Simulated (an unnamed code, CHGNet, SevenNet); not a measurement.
Equilibrium lattice constant a of bcc Hf (high-temperature phase) at several levels of theory

No measured value is used here.

```tsv
level (code)	value (Å)
CHGNet 0.3.0	3.530
CHGNet-r²SCAN	3.520
SevenNet-l3i5	3.542
LDA (unnamed code)	[?]
PBE (unnamed code)	3.549
PBEsol (unnamed code)	[?]
r²SCAN (unnamed code)	3.543
```

Problem. Complete the blanks.

Solution. 
- LDA (unnamed code), value (Å): 3.446
- PBEsol (unnamed code), value (Å): 3.494

Density-functional levels without +SOC have no spin–orbit coupling. CHGNet 0.3.0, CHGNet-r²SCAN, SevenNet-l3i5, LDA, PBE, PBEsol, r²SCAN: the relaxation could not lower the start's symmetry, so the cell can be a saddle point above a distorted one. LDA, PBE, PBEsol, r²SCAN: symmetry holds this phase in the static calculation, where it need not be a minimum. The unnamed code's density-functional and Hartree–Fock values are scalar-relativistic unless marked +SOC, with PAW data made under PBE.

Machine-learned potentials (CHGNet 0.3.0, CHGNet-r²SCAN, SevenNet-l3i5) are trained on DFT data: a solid inside that data is no test of them.
